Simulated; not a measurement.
# CHSi2⁺, quintet: the ladder up to RCCSDT(Q)

Geometry: that of the CHSi2, quartet, kept fixed.

| atom | x (Å) | y (Å) | z (Å) |
| --- | --- | --- | --- |
| C | -0.0612 | -1.1480 | -0.2200 |
| Si | 0.0993 | 0.1604 | 1.1648 |
| Si | -0.0330 | 0.3143 | -1.1428 |
| H | -1.1174 | 0.4501 | 2.0084 |

Basis cc-pVDZ. Correlated methods freeze the noble-gas cores, which leaves 12 electrons in 44 orbitals. R marks a restricted (for open shells ROHF) determinant, U an unrestricted one.

Full CI isn't at hand for all of this; RCCSDT(Q) serves as the reference, and is uncertain by about the last step of the cluster series. The frozen core follows each run's orbitals, which can shift R against U totals by a few meV.

For open shells CISD is restricted-active-space CI with the open shells as a complete middle space.

The UHF ⟨S²⟩ is 6.047 and the T1 diagnostic (RCCSD) is 0.0463. The largest doubles amplitude (RCCSD) is 0.063 and the T1 diagnostic (UCCSD) is 0.0440.

```tsv
level	E − E(RCCSDT(Q)) (mEh)	share of correlation (%)	wall time
RHF	275.35	0.00	–
UHF	265.06	3.74	–
RMP2	55.69	79.78	–
UMP2	59.59	78.36	–
CISD	38.00	86.20	24 s
RCCSD	15.67	94.31	–
UCCSD	15.32	94.44	–
RCCSD(T)	3.17	98.85	6 s
UCCSD(T)	3.33	98.79	7 s
BCCD(T)	3.02	98.91	7.5 s
RCCSDT	1.10	99.60	–
UCCSDT	1.01	99.63	–
UCCSDT(Q)	-0.12	100.04	2.2 min
```

The correlation energy at RCCSDT(Q), counted from RHF, is -7.493 eV. That run took 2.4 min on 1 thread of Arm Neoverse V1, shared host.

Times hold each run's SCF and search for its determinant on a shared host, so for small cases they say little of a method's own cost; they ran on 1 thread of Arm Neoverse V1.
